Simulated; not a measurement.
# Molecular dynamics of CH$_{6}$

The input (input.yaml):

```yaml
crystal:
  periodic: [false, false, false]
  atoms:
    - { symbol: C, position_ang: [-0.084315, 0.113652, -1.221673] }
    - { symbol: H, position_ang: [-0.155675, -0.55198, -2.133565] }
    - { symbol: H, position_ang: [0.037601, -0.548034, -0.335539] }
    - { symbol: H, position_ang: [-0.964921, 0.740412, -1.156491] }
    - { symbol: H, position_ang: [0.710757, 0.843883, -1.325343] }
    - { symbol: H, position_ang: [0.178712, -0.982268, 3.4593] }
    - { symbol: H, position_ang: [0.231353, -1.104148, 2.69427] }
basis:
  gaussian: { orbitals: "6-31G*" }
hamiltonian:
  xc: b3lyp
md:
  timestep: 0.25
  n_steps: 266
  ensemble: nve
  temperature: 400.0
  initial_velocities: maxwell_boltzmann
  seed: 337056
```

Command:

```bash
$ dft run input.yaml --threads 1 --pin off --max-ram 2048MiB --backend cpu --events-out ev --progress --plain --runs-dir out
```

It goes on from the last frame of an earlier run, with new velocities.

Output, in part (one step line in 5, the closing report, with atoms numbered from 0):

```
md step     0: t =     0.00 fs  T =   400.0 K  F+E_penalty+E_count = -1134.44499432 eV  E_kin = 0.258520 eV  conserved = -1134.18647433 eV  (18 SCF iters)
md step     5: t =     1.25 fs  T =   322.5 K  F+E_penalty+E_count = -1134.39476810 eV  E_kin = 0.208431 eV  conserved = -1134.18633752 eV  (20 SCF iters)
md step    10: t =     2.50 fs  T =   226.2 K  F+E_penalty+E_count = -1134.33196114 eV  E_kin = 0.146177 eV  conserved = -1134.18578410 eV  (19 SCF iters)
md step    15: t =     3.75 fs  T =   353.5 K  F+E_penalty+E_count = -1134.41483035 eV  E_kin = 0.228476 eV  conserved = -1134.18635445 eV  (19 SCF iters)
md step    20: t =     5.00 fs  T =   450.0 K  F+E_penalty+E_count = -1134.47740592 eV  E_kin = 0.290860 eV  conserved = -1134.18654552 eV  (19 SCF iters)
md step    25: t =     6.25 fs  T =   377.3 K  F+E_penalty+E_count = -1134.43003255 eV  E_kin = 0.243869 eV  conserved = -1134.18616397 eV  (19 SCF iters)
md step    30: t =     7.50 fs  T =   312.1 K  F+E_penalty+E_count = -1134.38773180 eV  E_kin = 0.201695 eV  conserved = -1134.18603669 eV  (19 SCF iters)
md step    35: t =     8.75 fs  T =   326.7 K  F+E_penalty+E_count = -1134.39734644 eV  E_kin = 0.211154 eV  conserved = -1134.18619259 eV  (20 SCF iters)
md step    40: t =    10.00 fs  T =   358.0 K  F+E_penalty+E_count = -1134.41757137 eV  E_kin = 0.231393 eV  conserved = -1134.18617882 eV  (20 SCF iters)
md step    45: t =    11.25 fs  T =   384.5 K  F+E_penalty+E_count = -1134.43501068 eV  E_kin = 0.248528 eV  conserved = -1134.18648265 eV  (19 SCF iters)
md step    50: t =    12.50 fs  T =   300.1 K  F+E_penalty+E_count = -1134.38015138 eV  E_kin = 0.193954 eV  conserved = -1134.18619755 eV  (19 SCF iters)
md step    55: t =    13.75 fs  T =   247.5 K  F+E_penalty+E_count = -1134.34585162 eV  E_kin = 0.159930 eV  conserved = -1134.18592193 eV  (19 SCF iters)
md step    60: t =    15.00 fs  T =   361.2 K  F+E_penalty+E_count = -1134.41976200 eV  E_kin = 0.233451 eV  conserved = -1134.18631144 eV  (19 SCF iters)
md step    65: t =    16.25 fs  T =   441.1 K  F+E_penalty+E_count = -1134.47159474 eV  E_kin = 0.285059 eV  conserved = -1134.18653601 eV  (19 SCF iters)
md step    70: t =    17.50 fs  T =   364.2 K  F+E_penalty+E_count = -1134.42150700 eV  E_kin = 0.235354 eV  conserved = -1134.18615347 eV  (19 SCF iters)
md step    75: t =    18.75 fs  T =   303.9 K  F+E_penalty+E_count = -1134.38243437 eV  E_kin = 0.196382 eV  conserved = -1134.18605270 eV  (19 SCF iters)
md step    80: t =    20.00 fs  T =   327.2 K  F+E_penalty+E_count = -1134.39767606 eV  E_kin = 0.211487 eV  conserved = -1134.18618926 eV  (19 SCF iters)
md step    85: t =    21.25 fs  T =   362.9 K  F+E_penalty+E_count = -1134.42078338 eV  E_kin = 0.234538 eV  conserved = -1134.18624519 eV  (19 SCF iters)
md step    90: t =    22.50 fs  T =   372.7 K  F+E_penalty+E_count = -1134.42723314 eV  E_kin = 0.240876 eV  conserved = -1134.18635683 eV  (19 SCF iters)
md step    95: t =    23.75 fs  T =   322.4 K  F+E_penalty+E_count = -1134.39457180 eV  E_kin = 0.208347 eV  conserved = -1134.18622440 eV  (19 SCF iters)
md step   100: t =    25.00 fs  T =   291.2 K  F+E_penalty+E_count = -1134.37423488 eV  E_kin = 0.188199 eV  conserved = -1134.18603566 eV  (19 SCF iters)
md step   105: t =    26.25 fs  T =   371.5 K  F+E_penalty+E_count = -1134.42639387 eV  E_kin = 0.240123 eV  conserved = -1134.18627074 eV  (19 SCF iters)
md step   110: t =    27.50 fs  T =   431.3 K  F+E_penalty+E_count = -1134.46528087 eV  E_kin = 0.278773 eV  conserved = -1134.18650750 eV  (19 SCF iters)
md step   115: t =    28.75 fs  T =   344.9 K  F+E_penalty+E_count = -1134.40907379 eV  E_kin = 0.222924 eV  conserved = -1134.18614969 eV  (20 SCF iters)
md step   120: t =    30.00 fs  T =   277.2 K  F+E_penalty+E_count = -1134.36512162 eV  E_kin = 0.179156 eV  conserved = -1134.18596579 eV  (19 SCF iters)
md step   125: t =    31.25 fs  T =   321.1 K  F+E_penalty+E_count = -1134.39375025 eV  E_kin = 0.207514 eV  conserved = -1134.18623615 eV  (20 SCF iters)
md step   130: t =    32.50 fs  T =   360.2 K  F+E_penalty+E_count = -1134.41906079 eV  E_kin = 0.232797 eV  conserved = -1134.18626397 eV  (19 SCF iters)
md step   135: t =    33.75 fs  T =   367.5 K  F+E_penalty+E_count = -1134.42385756 eV  E_kin = 0.237535 eV  conserved = -1134.18632289 eV  (19 SCF iters)
md step   140: t =    35.00 fs  T =   335.4 K  F+E_penalty+E_count = -1134.40303029 eV  E_kin = 0.216785 eV  conserved = -1134.18624521 eV  (19 SCF iters)
md step   145: t =    36.25 fs  T =   309.3 K  F+E_penalty+E_count = -1134.38594923 eV  E_kin = 0.199883 eV  conserved = -1134.18606600 eV  (19 SCF iters)
md step   150: t =    37.50 fs  T =   374.8 K  F+E_penalty+E_count = -1134.42846201 eV  E_kin = 0.242239 eV  conserved = -1134.18622327 eV  (19 SCF iters)
md step   155: t =    38.75 fs  T =   428.6 K  F+E_penalty+E_count = -1134.46358704 eV  E_kin = 0.277028 eV  conserved = -1134.18655894 eV  (19 SCF iters)
md step   160: t =    40.00 fs  T =   322.5 K  F+E_penalty+E_count = -1134.39455253 eV  E_kin = 0.208457 eV  conserved = -1134.18609544 eV  (19 SCF iters)
md step   165: t =    41.25 fs  T =   261.8 K  F+E_penalty+E_count = -1134.35518481 eV  E_kin = 0.169204 eV  conserved = -1134.18598042 eV  (19 SCF iters)
md step   170: t =    42.50 fs  T =   318.5 K  F+E_penalty+E_count = -1134.39211946 eV  E_kin = 0.205866 eV  conserved = -1134.18625329 eV  (19 SCF iters)
md step   175: t =    43.75 fs  T =   361.0 K  F+E_penalty+E_count = -1134.41959052 eV  E_kin = 0.233343 eV  conserved = -1134.18624737 eV  (18 SCF iters)
md step   180: t =    45.00 fs  T =   381.7 K  F+E_penalty+E_count = -1134.43296655 eV  E_kin = 0.246720 eV  conserved = -1134.18624688 eV  (19 SCF iters)
md step   185: t =    46.25 fs  T =   378.7 K  F+E_penalty+E_count = -1134.43109039 eV  E_kin = 0.244731 eV  conserved = -1134.18635973 eV  (19 SCF iters)
md step   190: t =    47.50 fs  T =   334.1 K  F+E_penalty+E_count = -1134.40196452 eV  E_kin = 0.215961 eV  conserved = -1134.18600389 eV  (19 SCF iters)
md step   195: t =    48.75 fs  T =   390.9 K  F+E_penalty+E_count = -1134.43889532 eV  E_kin = 0.252612 eV  conserved = -1134.18628370 eV  (18 SCF iters)
md step   200: t =    50.00 fs  T =   414.7 K  F+E_penalty+E_count = -1134.45454750 eV  E_kin = 0.268012 eV  conserved = -1134.18653512 eV  (19 SCF iters)
md step   205: t =    51.25 fs  T =   281.1 K  F+E_penalty+E_count = -1134.36767508 eV  E_kin = 0.181653 eV  conserved = -1134.18602253 eV  (19 SCF iters)
md step   210: t =    52.50 fs  T =   226.7 K  F+E_penalty+E_count = -1134.33242654 eV  E_kin = 0.146511 eV  conserved = -1134.18591561 eV  (19 SCF iters)
md step   215: t =    53.75 fs  T =   312.3 K  F+E_penalty+E_count = -1134.38816514 eV  E_kin = 0.201859 eV  conserved = -1134.18630627 eV  (19 SCF iters)
md step   220: t =    55.00 fs  T =   365.5 K  F+E_penalty+E_count = -1134.42243766 eV  E_kin = 0.236198 eV  conserved = -1134.18624006 eV  (19 SCF iters)
md step   225: t =    56.25 fs  T =   395.9 K  F+E_penalty+E_count = -1134.44219167 eV  E_kin = 0.255878 eV  conserved = -1134.18631323 eV  (19 SCF iters)
md step   230: t =    57.50 fs  T =   382.4 K  F+E_penalty+E_count = -1134.43349320 eV  E_kin = 0.247170 eV  conserved = -1134.18632353 eV  (19 SCF iters)
md step   235: t =    58.75 fs  T =   340.1 K  F+E_penalty+E_count = -1134.40581201 eV  E_kin = 0.219823 eV  conserved = -1134.18598860 eV  (18 SCF iters)
md step   240: t =    60.00 fs  T =   402.5 K  F+E_penalty+E_count = -1134.44645889 eV  E_kin = 0.260137 eV  conserved = -1134.18632202 eV  (19 SCF iters)
md step   245: t =    61.25 fs  T =   408.5 K  F+E_penalty+E_count = -1134.45056420 eV  E_kin = 0.264038 eV  conserved = -1134.18652623 eV  (19 SCF iters)
md step   250: t =    62.50 fs  T =   264.5 K  F+E_penalty+E_count = -1134.35694744 eV  E_kin = 0.170977 eV  conserved = -1134.18597052 eV  (19 SCF iters)
md step   255: t =    63.75 fs  T =   228.2 K  F+E_penalty+E_count = -1134.33341410 eV  E_kin = 0.147456 eV  conserved = -1134.18595790 eV  (19 SCF iters)
md step   260: t =    65.00 fs  T =   324.7 K  F+E_penalty+E_count = -1134.39612694 eV  E_kin = 0.209834 eV  conserved = -1134.18629325 eV  (19 SCF iters)
md step   265: t =    66.25 fs  T =   389.0 K  F+E_penalty+E_count = -1134.43766433 eV  E_kin = 0.251409 eV  conserved = -1134.18625489 eV  (19 SCF iters)
md step   266: t =    66.50 fs  T =   397.2 K  F+E_penalty+E_count = -1134.44299523 eV  E_kin = 0.256737 eV  conserved = -1134.18625821 eV  (19 SCF iters)
Total energy: -1134.44317123 eV, -41.6900175894 hartree
Atom 0 at    -0.025990     0.100422    -1.232843 Å, force    -0.819426    -2.344949     0.398730 eV/Å
Atom 1 at    -0.885810    -0.209693    -1.862648 Å, force     0.148169     0.559152     0.420474 eV/Å
Atom 2 at     0.750031    -0.633581    -1.489776 Å, force     0.236902     0.346351     0.175983 eV/Å
Atom 3 at    -0.270933    -0.012195    -0.158546 Å, force    -0.032030    -0.024513    -0.473424 eV/Å
Atom 4 at     0.281911     1.088292    -1.407336 Å, force     0.466474     1.463971    -0.522354 eV/Å
Atom 5 at     0.074919    -0.741600     2.959955 Å, force    -1.153469    -0.328337     0.564625 eV/Å
Atom 6 at    -0.607276    -0.935708     3.294076 Å, force     1.153380     0.328325    -0.564034 eV/Å
Dipole moment:     0.003588    -0.003148     0.000701 e Å
```

The run went to its last step. The conserved energy stayed within 0.099 meV per atom of its start (net change 0.031 meV per atom), so the integration is sound. A run of 0.067 ps of so small a system gives no equilibrium averages.

The same pairs are bonded in the first frame and the last. Pairs count as bonded within 1.25 times the sum of covalent radii (0.12 Å more for H–H).

Last frame:

```xyz
7
Properties=species:S:1:pos:R:3
C -0.026 0.100 -1.233
H -0.886 -0.210 -1.863
H 0.750 -0.634 -1.490
H -0.271 -0.012 -0.159
H 0.282 1.088 -1.407
H 0.075 -0.742 2.960
H -0.607 -0.936 3.294
```

The run took 2.4 min on 1 thread of Intel(R) Xeon(R) Platinum 8375C CPU @ 2.90GHz (Ice Lake), on a shared host, peak memory 0.093 GiB.
